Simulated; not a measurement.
## Nudged elastic band run: C2H5S, charge +1

Input file:

```yaml
crystal:
  periodic: [false, false, false]
  atoms:
    - { symbol: C, position_ang: [-0.84917, 0.867023, -0.928999] }
    - { symbol: S, position_ang: [-0.015543, -0.521557, -0.929503] }
    - { symbol: C, position_ang: [0.674449, -0.704998, 0.709398] }
    - { symbol: H, position_ang: [-1.352959, 1.146798, -1.877003] }
    - { symbol: H, position_ang: [-0.929448, 1.525264, -0.039605] }
    - { symbol: H, position_ang: [0.405137, 0.147666, 1.365429] }
    - { symbol: H, position_ang: [1.777459, -0.791958, 0.585958] }
    - { symbol: H, position_ang: [0.290075, -1.668239, 1.114315] }
total_charge: 1
basis:
  gaussian: { orbitals: cc-pVDZ }
hamiltonian:
  xc: lda
neb:
  order_check: false
  images: 5
  f_tol: 0.05
  max_iterations: 60
  initial_path: idpp
  final_atoms:
    - { symbol: C, position_ang: [-0.84897759, 0.86696805, -0.92892007] }
    - { symbol: S, position_ang: [-0.00458809, -0.51479027, -0.9333941] }
    - { symbol: C, position_ang: [0.67502789, -0.70500308, 0.70919301] }
    - { symbol: H, position_ang: [-0.93995741, 1.51798763, -0.0350557] }
    - { symbol: H, position_ang: [-1.34882355, 1.14992357, -1.87831498] }
    - { symbol: H, position_ang: [0.40587276, 0.14815688, 1.36428562] }
    - { symbol: H, position_ang: [1.77826427, -0.79661156, 0.59160057] }
    - { symbol: H, position_ang: [0.28318174, -1.66663223, 1.11059564] }
```

Command:

```bash
$ dft run input.yaml --threads 1 --pin off --max-ram 2048MiB --backend cpu --events-out ev --progress --plain --runs-dir out
```

Output, in part (warnings, iteration lines):

```
NEB end point (image 0): max|allowed force component| = 9.131e-3 eV/Å (the criterion of neb.relax_end_points is 1.000e-2)
NEB end point (image 6): max|allowed force component| = 8.764e-3 eV/Å (the criterion of neb.relax_end_points is 1.000e-2)
NEB iter   1: max|band force component| = 3.472e0 eV/Å  barrier→ = 2.6119 eV  barrier← = 2.6118 eV  Δτ_max = 0.2000 Å  (238 SCF iters)
NEB iter   2: max|band force component| = 1.729e0 eV/Å  barrier→ = 2.2744 eV  barrier← = 2.2743 eV  Δτ_max = 0.1962 Å  (154 SCF iters)
NEB iter   3: max|band force component| = 9.233e-1 eV/Å  barrier→ = 1.8304 eV  barrier← = 1.8304 eV  Δτ_max = 0.1944 Å  (150 SCF iters)
NEB iter   4: max|band force component| = 1.411e0 eV/Å  barrier→ = 1.5386 eV  barrier← = 1.5385 eV  Δτ_max = 0.0806 Å  (144 SCF iters)
NEB iter   5: max|band force component| = 9.502e-1 eV/Å  barrier→ = 1.5862 eV  barrier← = 1.5862 eV  Δτ_max = 0.1023 Å  (140 SCF iters)
NEB iter   6: max|band force component| = 6.343e-1 eV/Å  barrier→ = 1.6597 eV  barrier← = 1.6597 eV  Δτ_max = 0.1015 Å  (139 SCF iters)
NEB iter   7: max|band force component| = 1.270e0 eV/Å  barrier→ = 1.7643 eV  barrier← = 1.7642 eV  CI = image 2  Δτ_max = 0.2000 Å  (138 SCF iters)
NEB iter   8: max|band force component| = 1.305e0 eV/Å  barrier→ = 1.3737 eV  barrier← = 1.3737 eV  CI = image 2  Δτ_max = 0.2000 Å  (138 SCF iters)
NEB iter   9: max|band force component| = 1.329e0 eV/Å  barrier→ = 1.0555 eV  barrier← = 1.0555 eV  CI = image 3  Δτ_max = 0.2000 Å  (142 SCF iters)
NEB iter  10: max|band force component| = 1.663e0 eV/Å  barrier→ = 1.6141 eV  barrier← = 1.6140 eV  CI = image 2  Δτ_max = 0.2000 Å  (140 SCF iters)
NEB iter  11: max|band force component| = 1.771e0 eV/Å  barrier→ = 1.2523 eV  barrier← = 1.2523 eV  CI = image 2  Δτ_max = 0.1998 Å  (139 SCF iters)
NEB iter  12: max|band force component| = 1.328e0 eV/Å  barrier→ = 0.8010 eV  barrier← = 0.8009 eV  CI = image 2  Δτ_max = 0.2000 Å  (147 SCF iters)
NEB iter  13: max|band force component| = 2.334e0 eV/Å  barrier→ = 1.1549 eV  barrier← = 1.1548 eV  CI = image 3  Δτ_max = 0.2000 Å  (148 SCF iters)
NEB iter  14: max|band force component| = 1.791e0 eV/Å  barrier→ = 0.9868 eV  barrier← = 0.9867 eV  CI = image 3  Δτ_max = 0.2000 Å  (140 SCF iters)
NEB iter  15: max|band force component| = 1.367e0 eV/Å  barrier→ = 1.3166 eV  barrier← = 1.3166 eV  CI = image 2  Δτ_max = 0.2000 Å  (141 SCF iters)
NEB iter  16: max|band force component| = 1.612e0 eV/Å  barrier→ = 1.1121 eV  barrier← = 1.1120 eV  CI = image 2  Δτ_max = 0.2000 Å  (147 SCF iters)
NEB iter  17: max|band force component| = 1.675e0 eV/Å  barrier→ = 0.9376 eV  barrier← = 0.9375 eV  CI = image 2  Δτ_max = 0.2000 Å  (149 SCF iters)
NEB iter  18: max|band force component| = 1.716e0 eV/Å  barrier→ = 0.8570 eV  barrier← = 0.8570 eV  CI = image 2  Δτ_max = 0.2000 Å  (145 SCF iters)
NEB iter  19: max|band force component| = 1.426e0 eV/Å  barrier→ = 0.8289 eV  barrier← = 0.8288 eV  CI = image 2  Δτ_max = 0.1947 Å  (152 SCF iters)
NEB iter  20: max|band force component| = 1.468e0 eV/Å  barrier→ = 0.9809 eV  barrier← = 0.9808 eV  CI = image 2  Δτ_max = 0.1983 Å  (142 SCF iters)
NEB iter  21: max|band force component| = 2.036e0 eV/Å  barrier→ = 1.5985 eV  barrier← = 1.5984 eV  CI = image 2  Δτ_max = 0.1964 Å  (143 SCF iters)
NEB iter  22: max|band force component| = 2.210e0 eV/Å  barrier→ = 1.7340 eV  barrier← = 1.7339 eV  CI = image 2  Δτ_max = 0.1995 Å  (151 SCF iters)
NEB iter  23: max|band force component| = 1.777e0 eV/Å  barrier→ = 1.5888 eV  barrier← = 1.5888 eV  CI = image 2  Δτ_max = 0.2000 Å  (150 SCF iters)
NEB iter  24: max|band force component| = 1.528e0 eV/Å  barrier→ = 1.4818 eV  barrier← = 1.4818 eV  CI = image 2  Δτ_max = 0.2000 Å  (146 SCF iters)
NEB iter  25: max|band force component| = 1.318e0 eV/Å  barrier→ = 1.3877 eV  barrier← = 1.3876 eV  CI = image 2  Δτ_max = 0.1991 Å  (148 SCF iters)
NEB iter  26: max|band force component| = 1.172e0 eV/Å  barrier→ = 1.2617 eV  barrier← = 1.2617 eV  CI = image 2  Δτ_max = 0.1957 Å  (145 SCF iters)
NEB iter  27: max|band force component| = 1.184e0 eV/Å  barrier→ = 1.2103 eV  barrier← = 1.2103 eV  CI = image 2  Δτ_max = 0.1954 Å  (141 SCF iters)
NEB iter  28: max|band force component| = 1.222e0 eV/Å  barrier→ = 1.2679 eV  barrier← = 1.2678 eV  CI = image 2  Δτ_max = 0.1988 Å  (140 SCF iters)
NEB iter  29: max|band force component| = 1.365e0 eV/Å  barrier→ = 1.1767 eV  barrier← = 1.1767 eV  CI = image 2  Δτ_max = 0.2000 Å  (145 SCF iters)
NEB iter  30: max|band force component| = 1.565e0 eV/Å  barrier→ = 1.0658 eV  barrier← = 1.0658 eV  CI = image 2  Δτ_max = 0.1977 Å  (147 SCF iters)
NEB iter  31: max|band force component| = 1.579e0 eV/Å  barrier→ = 1.0352 eV  barrier← = 1.0351 eV  CI = image 2  Δτ_max = 0.2000 Å  (140 SCF iters)
NEB iter  32: max|band force component| = 1.485e0 eV/Å  barrier→ = 0.9680 eV  barrier← = 0.9680 eV  CI = image 2  Δτ_max = 0.2000 Å  (147 SCF iters)
NEB iter  33: max|band force component| = 1.416e0 eV/Å  barrier→ = 1.0119 eV  barrier← = 1.0119 eV  CI = image 2  Δτ_max = 0.1955 Å  (145 SCF iters)
NEB iter  34: max|band force component| = 1.373e0 eV/Å  barrier→ = 1.0386 eV  barrier← = 1.0386 eV  CI = image 2  Δτ_max = 0.1967 Å  (141 SCF iters)
NEB iter  35: max|band force component| = 1.328e0 eV/Å  barrier→ = 1.3738 eV  barrier← = 1.3738 eV  CI = image 2  Δτ_max = 0.1995 Å  (143 SCF iters)
NEB iter  36: max|band force component| = 1.382e0 eV/Å  barrier→ = 1.5362 eV  barrier← = 1.5361 eV  CI = image 2  Δτ_max = 0.0999 Å  (149 SCF iters)
NEB iter  37: max|band force component| = 1.323e0 eV/Å  barrier→ = 1.4853 eV  barrier← = 1.4853 eV  CI = image 2  Δτ_max = 0.1953 Å  (139 SCF iters)
NEB iter  38: max|band force component| = 1.369e0 eV/Å  barrier→ = 1.2077 eV  barrier← = 1.2076 eV  CI = image 2  Δτ_max = 0.1985 Å  (134 SCF iters)
NEB iter  39: max|band force component| = 1.320e0 eV/Å  barrier→ = 1.0009 eV  barrier← = 1.0009 eV  CI = image 2  Δτ_max = 0.2000 Å  (141 SCF iters)
NEB iter  40: max|band force component| = 1.191e0 eV/Å  barrier→ = 0.7306 eV  barrier← = 0.7306 eV  CI = image 2  Δτ_max = 0.2000 Å  (142 SCF iters)
NEB iter  41: max|band force component| = 1.407e0 eV/Å  barrier→ = 0.6328 eV  barrier← = 0.6328 eV  CI = image 2  Δτ_max = 0.2000 Å  (147 SCF iters)
NEB iter  42: max|band force component| = 2.311e0 eV/Å  barrier→ = 0.7258 eV  barrier← = 0.7257 eV  CI = image 1  Δτ_max = 0.2000 Å  (141 SCF iters)
NEB iter  43: max|band force component| = 1.506e0 eV/Å  barrier→ = 0.6279 eV  barrier← = 0.6278 eV  CI = image 3  Δτ_max = 0.1885 Å  (150 SCF iters)
NEB iter  44: max|band force component| = 2.401e0 eV/Å  barrier→ = 0.6647 eV  barrier← = 0.6647 eV  CI = image 1  Δτ_max = 0.1992 Å  (136 SCF iters)
NEB iter  45: max|band force component| = 2.197e0 eV/Å  barrier→ = 0.3950 eV  barrier← = 0.3950 eV  CI = image 4  Δτ_max = 0.1014 Å  (148 SCF iters)
NEB iter  46: max|band force component| = 1.696e0 eV/Å  barrier→ = 0.3535 eV  barrier← = 0.3535 eV  CI = image 1  Δτ_max = 0.1929 Å  (136 SCF iters)
NEB iter  47: max|band force component| = 1.481e0 eV/Å  barrier→ = 0.1418 eV  barrier← = 0.1418 eV  CI = image 3  Δτ_max = 0.2000 Å  (147 SCF iters)
NEB iter  48: max|band force component| = 2.530e0 eV/Å  barrier→ = 0.4801 eV  barrier← = 0.4801 eV  CI = image 1  Δτ_max = 0.1002 Å  (149 SCF iters)
NEB iter  49: max|band force component| = 1.033e0 eV/Å  barrier→ = 0.1530 eV  barrier← = 0.1529 eV  CI = image 1  Δτ_max = 0.1509 Å  (137 SCF iters)
NEB iter  50: max|band force component| = 2.085e0 eV/Å  barrier→ = 0.0322 eV  barrier← = 0.0322 eV  CI = image 3  Δτ_max = 0.1983 Å  (134 SCF iters)
NEB iter  51: max|band force component| = 2.158e0 eV/Å  barrier→ = 0.4462 eV  barrier← = 0.4462 eV  CI = image 1  Δτ_max = 0.1966 Å  (152 SCF iters)
NEB iter  52: max|band force component| = 2.579e0 eV/Å  barrier→ = 0.1316 eV  barrier← = 0.1316 eV  CI = image 3  Δτ_max = 0.1947 Å  (138 SCF iters)
NEB iter  53: max|band force component| = 3.214e0 eV/Å  barrier→ = 0.3632 eV  barrier← = 0.3632 eV  CI = image 4  Δτ_max = 0.1980 Å  (149 SCF iters)
NEB iter  54: max|band force component| = 2.536e0 eV/Å  barrier→ = 0.6483 eV  barrier← = 0.6483 eV  CI = image 1  Δτ_max = 0.2000 Å  (143 SCF iters)
NEB iter  55: max|band force component| = 8.248e-1 eV/Å  barrier→ = 0.1240 eV  barrier← = 0.1239 eV  CI = image 1  Δτ_max = 0.1723 Å  (147 SCF iters)
NEB iter  56: max|band force component| = 1.555e0 eV/Å  barrier→ = 0.1970 eV  barrier← = 0.1970 eV  CI = image 1  Δτ_max = 0.0894 Å  (143 SCF iters)
NEB iter  57: max|band force component| = 8.167e-1 eV/Å  barrier→ = 0.0803 eV  barrier← = 0.0802 eV  CI = image 1  Δτ_max = 0.0876 Å  (137 SCF iters)
NEB iter  58: max|band force component| = 1.700e-1 eV/Å  barrier→ = 0.0319 eV  barrier← = 0.0319 eV  CI = image 1  Δτ_max = 0.0798 Å  (136 SCF iters)
NEB iter  59: max|band force component| = 1.411e-1 eV/Å  barrier→ = 0.0319 eV  barrier← = 0.0319 eV  CI = image 1  Δτ_max = 0.0744 Å  (135 SCF iters)
NEB iter  60: max|band force component| = 5.549e-2 eV/Å  barrier→ = 0.0319 eV  barrier← = 0.0319 eV  CI = image 1  Δτ_max = 0.0333 Å  (136 SCF iters)
Error: NEB band did not converge after 60 iterations: max|band force component| = 5.55e-2 eV/Å (threshold 5.0e-2); raise `neb.max_iterations` in a new run, which can start from the last band evaluated (`neb.initial_path`, with `crystal.atoms` and `neb.final_atoms` set to its first and last images), …
```

The run ended unconverged. The band didn't meet its force threshold, so its energies are provisional: the largest band force was still 0.06 eV/Å, and over the last iterations the top stayed at 0.03 eV. Neighbouring images lie up to 2.7 Å apart, so the band is torn or far too coarse. Limits of this set-up: the dipole of an ion depends on the origin.

Final band (atoms are numbered from 1 in the order of the input):

```tsv
image	path coordinate (Å)	energy (kcal/mol)	dihedral H5–C1–S2–C3 (°)
0	0.00	0.0	0
1	1.12	0.7	-1
2	3.85	0.6	0
3	6.57	0.6	-175
4	9.30	0.2	180
5	12.02	0.1	-180
6	14.74	0.0	-180
```

Time of the run: 4.7 min on 1 thread of Arm Neoverse V2, on a shared host, peak memory 0.24 GiB.
